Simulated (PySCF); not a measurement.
**NEVPT2(4,4)/STO-6G run of SiNH3 (SMILES [N][SiH3])**

What is the energy change on altering one bond length of SiNH3 at NEVPT2(4,4)/STO-6G? The job is set up through a Python script.

Program for the calculation: PySCF 2.14.0.

15 further runs of the same task are left out: 4 that didn't finish, 11 set aside as unsound or not needed.

## 1. Starting point

SiNH3 has 5 atoms, charge 0, and is taken as a triplet. As SMILES, `[N][SiH3]`. Geometry: relaxed at GFN2-xTB.

Bond lengths: N1–Si2 1.655 Å, Si2–H3 1.476 Å, Si2–H4 1.476 Å, Si2–H5 1.476 Å. Angles: N1–Si2–H3 111.3°, N1–Si2–H4 111.1°, N1–Si2–H5 111.1°, H3–Si2–H4 107.7°, H3–Si2–H5 107.7°, H4–Si2–H5 107.7°.

## 2. The energy at NEVPT2(4,4)/STO-6G

mol.xyz reads:

```xyz
5

N     -1.536630     0.334330     0.479510
Si     0.010240    -0.002340    -0.003820
H      0.064950    -0.313200    -1.445390
H      0.555100    -1.162980     0.727210
H      0.906340     1.144190     0.242490
```

calc.py reads:

```python
import numpy
from pyscf import gto, scf, mp, mcscf, mrpt

mol = gto.M(
    atom='mol.xyz',
    spin=2,
    verbose=4,
    max_memory=1860,
    charge=0,
    basis='sto-6g',
)

mf = scf.ROHF(mol)
mf.conv_tol = 1e-10
mf.kernel()
if not mf.converged:
    mf = mf.newton().run(mf.mo_coeff, mf.mo_occ)

pt = mp.MP2(scf.addons.convert_to_uhf(mf)).run()
noons, natorbs = mcscf.addons.make_natural_orbitals(pt)
print('natural occupations', numpy.round(noons[:40], 4))
cas = mcscf.CASSCF(mf, 4, 4)
cas.fix_spin_(ss=2.0)
cas.natorb = True
cas.kernel(natorbs)
e_pt2 = mrpt.NEVPT(cas).kernel()
etot = cas.e_tot + e_pt2
print('E = %.10f Eh' % etot)
```

Command:

```console
OMP_NUM_THREADS=1 python calc.py
```

The log of the run:

```text
PySCF version 2.14.0

[INPUT] num. atoms = 5
[INPUT] num. electrons = 24
[INPUT] charge = 0
[INPUT] spin (= nelec alpha-beta = 2S) = 2
[INPUT] symmetry False subgroup None
[INPUT] Mole.unit = angstrom
[INPUT] Symbol           X                Y                Z      unit          X                Y                Z       unit  Magmom
[INPUT]  1 N     -1.536630000000   0.334330000000   0.479510000000 AA   -2.903809854790   0.631792135226   0.906142573990 Bohr   0.0
[INPUT]  2 Si     0.010240000000  -0.002340000000  -0.003820000000 AA    0.019350795516  -0.004421959131  -0.007218753796 Bohr   0.0
[INPUT]  3 H      0.064950000000  -0.313200000000  -1.445390000000 AA    0.122737711791  -0.591862222214  -2.731391243185 Bohr   0.0
[INPUT]  4 H      0.555100000000  -1.162980000000   0.727210000000 AA    1.048986971746  -2.197713688347   1.374227735045 Bohr   0.0
[INPUT]  5 H      0.906340000000   1.144190000000   0.242490000000 AA    1.712734375738   2.162205734466   0.458239687946 Bohr   0.0

nuclear repulsion = 51.355040869041
number of shells = 11
number of NR pGTOs = 102
number of NR cGTOs = 17
basis = sto-6g
ecp = {}

******** <class 'pyscf.scf.rohf.ROHF'> ********
method = ROHF
initial guess = minao
damping factor = 0
level_shift factor = 0
DIIS = <class 'pyscf.scf.diis.CDIIS'>
diis_start_cycle = 1
diis_space = 8
diis_damp = 0
SCF conv_tol = 1e-10
SCF conv_tol_grad = None
SCF max_cycles = 50
direct_scf = True
direct_scf_tol = 1e-13
num. doubly occ = 11  num. singly occ = 2
Set gradient conv threshold to 1e-05
init E= -343.363782260781
  HOMO = -0.178089599943685  LUMO = 0.404737716740064  gap/eV = 15.85954
[... 17 lines left out ...]
converged SCF energy = -343.855792841069
[... 32 lines left out ...]
sorting_mo_energy = False
[... 22 lines left out ...]
1-step CASSCF converged in   4 macro ( 52 JK  11 micro) steps
[... 2 lines left out ...]
Natural orbital (expansion on meta-Lowdin AOs) in CAS space
               #1        #2        #3        #4
0 N 1s           0.00000  -0.00000   0.00000   0.00064
0 N 2s          -0.00000  -0.00057   0.00001  -0.02579
0 N 2px          0.01328   0.32214   0.14464  -0.10981
[... 13 lines of this table left out ...]
4 H 1s           0.54825  -0.07089  -0.11971  -0.48422
<CAS-nat-orb|mo-hf>  11     10       0.99145958
<CAS-nat-orb|mo-hf>  12     12       0.99727164
<CAS-nat-orb|mo-hf>  13     13       0.99727911
<CAS-nat-orb|mo-hf>  14     14       0.82984562
<CAS-nat-orb|mo-hf>  14     16       0.52126371
CASSCF energy = -343.861432174817
CASCI E = -343.861432174817  E(CI) = -3.77337639027428  S^2 = 2.0000000

******** <class 'pyscf.mrpt.nevpt2.NEVPT'> ********
NEVPT2 (3e+1e, 4o), ncore = 10, nvir = 3
root = 0
Natural occ [1.99123947 1.00009557 0.99981229 0.00885267]
Natural orbital (expansion on meta-Lowdin AOs) in CAS space
               #1        #2        #3        #4
0 N 1s           0.00000  -0.00000   0.00000   0.00064
0 N 2s          -0.00000  -0.00057   0.00001  -0.02579
0 N 2px          0.01328   0.32214   0.14464  -0.10981
[... 13 lines of this table left out ...]
4 H 1s           0.54825  -0.07089  -0.11971  -0.48422
<CAS-nat-orb|mo-hf>  11     10       0.99145958
<CAS-nat-orb|mo-hf>  12     12       0.99727164
<CAS-nat-orb|mo-hf>  13     13       0.99727911
<CAS-nat-orb|mo-hf>  14     14       0.82984562
<CAS-nat-orb|mo-hf>  14     16       0.52126371
Sr    (-1)',   E = -0.00050216780464
Si    (+1)',   E = -0.00060927334895
Sijrs (0)  ,   E = -0.02142761091402
Sijr  (+1) ,   E = -0.00499501815945
Srsi  (-1) ,   E = -0.00372968367599
Srs   (-2) ,   E = -0.00272234398970
Sij   (+2) ,   E = -0.00286752864164
Sir   (0)' ,   E = -0.01619773495664
Nevpt2 Energy = -0.053051361491021
E = -343.9144835363 Eh
```

Run time: 0.9 s. Hardware: 1 thread of Intel Xeon Platinum 8559C (Emerald Rapids), shared host; peak memory 0.12 GiB.

## 3. The distorted shape, same level

input.py reads:

```python
import numpy
from pyscf import gto, scf, mp, mcscf, mrpt

system = gto.M(
    atom='''
N     -2.253530    -0.582919     0.282457
Si    -0.706660    -0.919589    -0.200873
H     -0.651950    -1.230449    -1.642443
H     -0.161800    -2.080229     0.530157
H      0.906340     1.144190     0.242490
''',
    max_memory=1860,
    verbose=4,
    charge=0,
    basis='sto-6g',
    spin=2,
)

mf = scf.ROHF(system)
mf.conv_tol = 1e-10
mf.kernel()
if not mf.converged:
    mf = mf.newton().run(mf.mo_coeff, mf.mo_occ)

pt = mp.MP2(scf.addons.convert_to_uhf(mf)).run()
noons, natorbs = mcscf.addons.make_natural_orbitals(pt)
print('natural occupations', numpy.round(noons[:40], 4))
cas = mcscf.CASSCF(mf, 4, 4)
cas.fix_spin_(ss=2.0)
cas.natorb = True
cas.kernel(natorbs)
e_pt2 = mrpt.NEVPT(cas).kernel()
e_tot = cas.e_tot + e_pt2
print(f'total energy: {e_tot:.8f} hartree')
```

Command:

```console
OMP_NUM_THREADS=1 python input.py
```

The log of the run:

```text
PySCF version 2.14.0

[INPUT] num. atoms = 5
[INPUT] num. electrons = 24
[INPUT] charge = 0
[INPUT] spin (= nelec alpha-beta = 2S) = 2
[INPUT] symmetry False subgroup None
[INPUT] Mole.unit = angstrom
[INPUT] Symbol           X                Y                Z      unit          X                Y                Z       unit  Magmom
[INPUT]  1 N     -2.253530000000  -0.582919000000   0.282457000000 AA   -4.258554513491  -1.101557262805   0.533766371966 Bohr   0.0
[INPUT]  2 Si    -0.706660000000  -0.919589000000  -0.200873000000 AA   -1.335393863185  -1.737771357163  -0.379594955820 Bohr   0.0
[INPUT]  3 H     -0.651950000000  -1.230449000000  -1.642443000000 AA   -1.232006946910  -2.325211620245  -3.103767445209 Bohr   0.0
[INPUT]  4 H     -0.161800000000  -2.080229000000   0.530157000000 AA   -0.305757686955  -3.931063086378   1.001851533021 Bohr   0.0
[INPUT]  5 H      0.906340000000   1.144190000000   0.242490000000 AA    1.712734375738   2.162205734466   0.458239687946 Bohr   0.0

nuclear repulsion = 48.5858427825634
number of shells = 11
number of NR pGTOs = 102
number of NR cGTOs = 17
basis = sto-6g
ecp = {}

******** <class 'pyscf.scf.rohf.ROHF'> ********
method = ROHF
initial guess = minao
damping factor = 0
level_shift factor = 0
DIIS = <class 'pyscf.scf.diis.CDIIS'>
diis_start_cycle = 1
diis_space = 8
diis_damp = 0
SCF conv_tol = 1e-10
SCF conv_tol_grad = None
SCF max_cycles = 50
direct_scf = True
direct_scf_tol = 1e-13
num. doubly occ = 11  num. singly occ = 2
Set gradient conv threshold to 1e-05
init E= -343.078288920802
  HOMO = -0.15105706862496  LUMO = 0.0599989054745997  gap/eV = 5.74313
[... 31 lines left out ...]
converged SCF energy = -343.647733063135
[... 32 lines left out ...]
sorting_mo_energy = False
[... 20 lines left out ...]
1-step CASSCF converged in   3 macro ( 29 JK   9 micro) steps
[... 1 line left out ...]
Natural occ [1.66066633 1.00000029 0.99992659 0.33940679]
Natural orbital (expansion on meta-Lowdin AOs) in CAS space
               #1        #2        #3        #4
0 N 1s          -0.00030   0.00000  -0.00006   0.00050
0 N 2s           0.04719   0.00139  -0.02147   0.00275
0 N 2px         -0.16902  -0.21464   0.16161  -0.29714
[... 13 lines of this table left out ...]
4 H 1s          -0.36340   0.05447  -0.87221  -0.32238
<CAS-nat-orb|mo-hf>  11     11      -0.96437976
<CAS-nat-orb|mo-hf>  12     13      -0.99801722
<CAS-nat-orb|mo-hf>  13     12      -0.94073797
<CAS-nat-orb|mo-hf>  14     14      -0.96261905
CASSCF energy = -343.731414507140
CASCI E = -343.731414507140  E(CI) = -3.41016682792241  S^2 = 2.0000000

******** <class 'pyscf.mrpt.nevpt2.NEVPT'> ********
NEVPT2 (3e+1e, 4o), ncore = 10, nvir = 3
root = 0
Natural occ [1.66066633 1.00000029 0.99992659 0.33940679]
Natural orbital (expansion on meta-Lowdin AOs) in CAS space
               #1        #2        #3        #4
0 N 1s          -0.00030   0.00000  -0.00006   0.00050
0 N 2s           0.04719   0.00139  -0.02147   0.00275
0 N 2px         -0.16902  -0.21464   0.16161  -0.29714
[... 13 lines of this table left out ...]
4 H 1s          -0.36340   0.05447  -0.87221  -0.32238
<CAS-nat-orb|mo-hf>  11     11      -0.96437976
<CAS-nat-orb|mo-hf>  12     13      -0.99801722
<CAS-nat-orb|mo-hf>  13     12      -0.94073797
<CAS-nat-orb|mo-hf>  14     14      -0.96261905
Sr    (-1)',   E = -0.00063786519237
Si    (+1)',   E = -0.00038889224526
Sijrs (0)  ,   E = -0.02863506955893
Sijr  (+1) ,   E = -0.00489408037607
Srsi  (-1) ,   E = -0.00334602080859
Srs   (-2) ,   E = -0.00016484402539
Sij   (+2) ,   E = -0.00095935772177
Sir   (0)' ,   E = -0.01235330253529
Nevpt2 Energy = -0.051379432463675
total energy: -343.78279394 hartree
```

Run time: 0.88 s. Hardware: 1 thread of Intel Xeon Platinum 8559C (Emerald Rapids), shared host; peak memory 0.12 GiB.

## 4. Results

At NEVPT2(4,4)/STO-6G:

| quantity | value |
| --- | --- |
| first shape: total energy | -343.91448 Eh |
| first shape: dipole moment (Hartree–Fock density) | 1.29 D |
| distorted shape: total energy | -343.78279 Eh |
| distorted shape: dipole moment (Hartree–Fock density) | 2.19 D |
| energy change with the Si2–H5 bond stretched from 1.476 to 2.657 Å | 3.583 eV |

**Reading.** With the Si2–H5 bond stretched from 1.476 to 2.657 Å the energy rises by 3.58 eV (346 kJ/mol). The first shape isn't relaxed at this level, so the change isn't measured from a minimum. The minimal basis adds a large error of its own. Mulliken charges (first shape) of the mean-field density run from -0.32 on N1 to +0.79 on Si2; they depend strongly on the basis. Mulliken charges (distorted shape) of the mean-field density run from -0.33 on N1 to +0.63 on Si2.
